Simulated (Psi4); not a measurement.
# SiNH4O (SMILES N[SiH]O): UHSE06/6-311+G(d,p)

What is the vertical ionisation energy of SiNH4O at UHSE06/6-311+G**? 

The results are computed with Psi4 1.11.

6 further runs of the same task are left out: 4 that didn't finish, 2 set aside as unsound or not needed. Runs told in other sessions of the task aren't counted.

## (1) The structure to begin with

SiNH4O: 7 atoms, total charge 0, spin state doublet. SMILES: `N[SiH]O`. Geometry: relaxed at PBE0-D4/def2-TZVP. This is one conformer, not always the lowest.

Bond lengths: N1–Si2 1.723 Å, Si2–O3 1.649 Å, N1–H4 1.008 Å, N1–H5 1.009 Å, Si2–H6 1.500 Å, O3–H7 0.961 Å. Angles: N1–Si2–O3 109.4°, N1–Si2–H6 104.3°, O3–Si2–H6 112.7°, Si2–N1–H4 120.5°, Si2–N1–H5 118.7°, Si2–O3–H7 115.8°, H4–N1–H5 110.8°.

## (2) A single-point energy at UHSE06/6-311+G(d,p)

File h4nosi.xyz:

```xyz
7
H4NOSi
N     -0.694900     0.548300    -0.575200
Si     0.293100     0.159000     0.781300
O      1.622900    -0.672400     0.270300
H     -0.355900     1.168100    -1.294800
H     -1.685800     0.673200    -0.432900
H     -0.599100    -0.661900     1.664700
H      1.480900    -1.282400    -0.459000
```

File calc.py:

```python
import psi4

psi4.set_memory(2200000000)
psi4.set_num_threads(1)
psi4.set_output_file('psi4.out', False)

with open('h4nosi.xyz') as f:
    atoms = ''.join(f.readlines()[2:])
mol = psi4.geometry('0 2\n' + atoms + 'symmetry c1\nno_reorient\nno_com')

psi4.set_options({
    'basis': '6-311+G**',
    'reference': 'uks',
    'puream': True,
    'e_convergence': 1e-09,
    'd_convergence': 1e-08,
    'scf_type': 'pk',
    'dft_radial_points': 99,
    'dft_spherical_points': 590,
    'maxiter': 100,
})

E = psi4.energy('hse06', molecule=mol)
print(f'total energy {E:.8f} hartree = {E * 27.211386:.5f} eV')
```

Command:

```
$ python calc.py
```

psi4.out:

```text
[...]
  Running in c1 symmetry.
[...]
  Nuclear repulsion =  111.033668793337768
[...]
  Multiplicity = 2
[...]
  Nalpha       = 17
  Nbeta        = 16
[...]
    Number of basis functions: 98
[...]
   @UKS iter   1:  -421.25721725886342   -1.16736e-01   1.10872e-02 ADIIS/DIIS
[...]
   @UKS iter  14:  -421.70130578300524   -2.84217e-13   2.33617e-09 DIIS
[...]
   @S^2 Observed:                7.518102661E-01
[...]
    Orbital Energies [Eh]
    ---------------------
    Alpha Occupied:
       1A    -66.254723     2A    -19.188262     3A    -14.361158
       4A     -5.332141     5A     -3.668613     6A     -3.665965
       7A     -3.664353     8A     -1.019538     9A     -0.873659
      10A     -0.563802    11A     -0.508212    12A     -0.486799
      13A     -0.391403    14A     -0.368396    15A     -0.329619
      16A     -0.302620    17A     -0.189391
    Alpha Virtual:
      18A     -0.016526    19A     -0.004396    20A      0.020407
      21A      0.031745    22A      0.059813    23A      0.067547
      24A      0.090818    25A      0.097398    26A      0.118287
[...]
  @UKS Final Energy:  -421.70130578300524
   => Energetics <=
    Nuclear Repulsion Energy =            111.0336687933377675
    One-Electron Energy =                -802.5786559894347647
    Two-Electron Energy =                 298.9312826487655457
    DFT Exchange-Correlation Energy =     -29.0876012356737164
    Empirical Dispersion Energy =           0.0000000000000000
    VV10 Nonlocal Energy =                  0.0000000000000000
    Total Energy =                       -421.7013057830052389
  UHF NO Occupations:
  HONO-2 :   15  A 1.9998776
  HONO-1 :   16  A 1.9993442
[...]
 Multipole Moments:
 ------------------------------------------------------------------------------------
     Multipole            Electronic (a.u.)      Nuclear  (a.u.)        Total (a.u.)
 ------------------------------------------------------------------------------------
 L = 1.  Multiply by 2.5417464519 to convert [e a0] to [Debye]
 Dipole X            :        -21.6084740           20.9049063           -0.7035677
 Dipole Y            :         -0.9237612            1.0996316            0.1758704
 Dipole Z            :        -16.7884878           16.1613158           -0.6271720
 Magnitude           :                                                    0.9587923
[...]
```

The script printed:

```text
total energy -421.70130578 hartree = -11475.07701 eV
```

Wall time 36 s (1 thread of Intel Xeon 6975P-C (Granite Rapids), shared host); peak memory 0.94 GiB.

## (3) The singlet cation: energy and forces at HSE06/6-311+G(d,p)

File calc.py:

```python
import psi4

psi4.set_memory(2200000000)
psi4.set_num_threads(1)
psi4.core.set_output_file('run.log', False)

m = psi4.geometry("""
1 1
N
Si 1 1.722728
O 2 1.649459 1 109.41018
H 1 1.008413 2 120.53013 3 -64.39333
H 1 1.008827 4 110.77865 2 145.09283
H 2 1.500098 3 112.71261 1 115.50188
H 3 0.961323 2 115.83471 6 79.12854
units angstrom
symmetry c1
""")

psi4.set_options({
    'basis': '6-311+G**',
    'puream': True,
    'e_convergence': 1e-09,
    'd_convergence': 1e-08,
    'scf_type': 'pk',
    'dft_radial_points': 99,
    'dft_spherical_points': 590,
})

E, wfn = psi4.gradient("hse06", return_wfn=True)
print('gradient / Eh bohr^-1')
print(E.np.round(6))
print(f'energy = {wfn.energy():.10f} Eh')
for k, v in sorted(psi4.core.scalar_variables().items()):
    print(f'{k:45s} {v:18.10f}')
```

Command:

```
$ python calc.py
```

run.log:

```text
[...]
  Running in c1 symmetry.
[...]
  Nuclear repulsion =  111.033663723902166
[...]
  Multiplicity = 1
[...]
  Nalpha       = 16
  Nbeta        = 16
[...]
    Number of basis functions: 98
[...]
   @RKS iter   1:  -421.00037125879970    1.40107e-01   1.05500e-02 ADIIS/DIIS
[...]
   @RKS iter  13:  -421.41191813536676   -3.97904e-13   7.46126e-10 DIIS
[...]
    Orbital Energies [Eh]
    ---------------------
    Doubly Occupied:
       1A    -66.558156     2A    -19.425216     3A    -14.621578
       4A     -5.631168     5A     -3.969048     6A     -3.963632
       7A     -3.962260     8A     -1.250821     9A     -1.116762
      10A     -0.802882    11A     -0.745944    12A     -0.725785
      13A     -0.635022    14A     -0.596926    15A     -0.559813
      16A     -0.534737
[...]
  @RKS Final Energy:  -421.41191813536676
   => Energetics <=
    Nuclear Repulsion Energy =            111.0336637239021655
    One-Electron Energy =                -794.0341631267888260
    Two-Electron Energy =                 290.4156101871867577
    DFT Exchange-Correlation Energy =     -28.8270289196668266
    Empirical Dispersion Energy =           0.0000000000000000
    VV10 Nonlocal Energy =                  0.0000000000000000
    Total Energy =                       -421.4119181353667614
[...]
 Multipole Moments:
 ------------------------------------------------------------------------------------
     Multipole            Electronic (a.u.)      Nuclear  (a.u.)        Total (a.u.)
 ------------------------------------------------------------------------------------
 L = 1.  Multiply by 2.5417464519 to convert [e a0] to [Debye]
 Dipole X            :          1.2705321           -1.2071784            0.0633537
 Dipole Y            :          0.3687897            0.6099995            0.9787893
 Dipole Z            :          1.8659597           -2.5995815           -0.7336218
 Magnitude           :                                                    1.2248441
[...]
  -Total Gradient:
     Atom            X                  Y                   Z
    ------   -----------------  -----------------  -----------------
       1       -0.018960293516    -0.010018126977    -0.037555302617
       2        0.053970249553     0.050760182920     0.041635622423
       3       -0.014292386601    -0.038920174327    -0.007082711985
       4       -0.001002837877     0.008983446603     0.008894277379
       5        0.000200115470    -0.008744961294     0.003830543282
       6       -0.016584014463    -0.008284580469    -0.013555223237
       7       -0.003324166526     0.006233411086     0.003802046735
[...]
```

Standard output:

```text
gradient / Eh bohr^-1
[[-0.01896  -0.010018 -0.037555]
 [ 0.05397   0.05076   0.041636]
 [-0.014292 -0.03892  -0.007083]
 [-0.001003  0.008983  0.008894]
 [ 0.0002   -0.008745  0.003831]
 [-0.016584 -0.008285 -0.013555]
 [-0.003324  0.006233  0.003802]]
energy = -421.4119181354 Eh
CURRENT ENERGY                                   -421.4119181354
CURRENT REFERENCE ENERGY                         -421.4119181354
DD SOLVATION ENERGY                                 0.0000000000
DFT FUNCTIONAL TOTAL ENERGY                      -421.4119181354
DFT TOTAL ENERGY                                 -421.4119181354
DFT VV10 ENERGY                                     0.0000000000
DFT XC ENERGY                                     -28.8270289197
GRID ELECTRONS ALPHA                               15.9999998460
GRID ELECTRONS BETA                                15.9999998460
GRID ELECTRONS TOTAL                               31.9999996920
NUCLEAR REPULSION ENERGY                          111.0336637239
ONE-ELECTRON ENERGY                              -794.0341631268
PCM POLARIZATION ENERGY                             0.0000000000
PE ENERGY                                           0.0000000000
SCF ITERATION ENERGY                             -421.4119181354
SCF ITERATIONS                                     13.0000000000
SCF TOTAL ENERGY                                 -421.4119181354
TWO-ELECTRON ENERGY                               290.4156101872
XC GRID RADIAL POINTS                              99.0000000000
XC GRID SPHERICAL POINTS                          590.0000000000
XC GRID TOTAL POINTS                           393764.0000000000
```

Run time: 33 s. Hardware: 1 thread of Intel Xeon 6975P-C (Granite Rapids), shared host; peak memory 0.94 GiB.

## (4) Results

At UHSE06/6-311+G**:

| quantity | value |
| --- | --- |
| doublet SiNH4O: total energy | -421.70131 Eh |
| doublet SiNH4O: dipole moment | 2.44 D |
| doublet SiNH4O: HOMO energy (highest over α and β) | -5.15 eV |
| doublet SiNH4O: LUMO energy (lowest over α and β) | -2.20 eV |
| doublet SiNH4O: ⟨S²⟩ | 0.752 |
| singlet cation: total energy | -421.41192 Eh |
| singlet cation: HOMO energy | -14.55 eV |
| singlet cation: LUMO energy | -10.44 eV |
| singlet cation: HOMO–LUMO gap | 4.12 eV |
| singlet cation: largest force on an atom | 4.370 eV/Å |
| vertical ionisation energy (to the singlet cation) | 7.875 eV |

What this shows: Removing an electron at fixed nuclei costs 7.87 eV (760 kJ/mol).
